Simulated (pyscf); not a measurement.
HO–BiH–OH + silanol (HO–SiH₃) → HO–Bi(OH)–OH + silane (SiH₄) (four-centre exchange; singlet surface; Bi–H, O–Si broken, Bi–O, H–Si formed). Structures and frequencies: ωB97X-D3(BJ)/def2-SVP in PySCF. Energies in kcal/mol from the separated reactants.

```csv
level,barrier,reaction energy
PBE/def2-TZVP,?,?
r²SCAN/def2-TZVP,15.5,+5.9
PBE0-D3(BJ)/def2-TZVP,?,+6.9
M06-2X/def2-TZVP,17.7,+7.6
ωB97M-D3(BJ)/def2-TZVP,19.0,+7.9
HF/def2-TZVP,36.4,+12.6
```

Problem. Complete the blanks.

Solution. 
- PBE/def2-TZVP, barrier: 15.4
- PBE/def2-TZVP, reaction energy: +4.5
- PBE0-D3(BJ)/def2-TZVP, barrier: 15.7

The functionals in the table span 3.7 kcal/mol in this barrier, from PBE to ωB97M-D3(BJ). On the reactant side the descent ends in a bound adduct (not fully relaxed), 10.9 kcal/mol under the separated species and 25.7 kcal/mol under the saddle at ωB97X-D3(BJ)/def2-TZVP. On the product side the descent ends in a complex (not fully relaxed), 4.5 kcal/mol under the separated species and 13.1 kcal/mol under the saddle at ωB97X-D3(BJ)/def2-TZVP. At ωB97X-D3(BJ) the barrier from the zero used here is 14.8 kcal/mol. This is the saddle that the search found; another between the same sides may lie lower. Elements past Kr carry the def2 core potentials, without spin-orbit coupling.
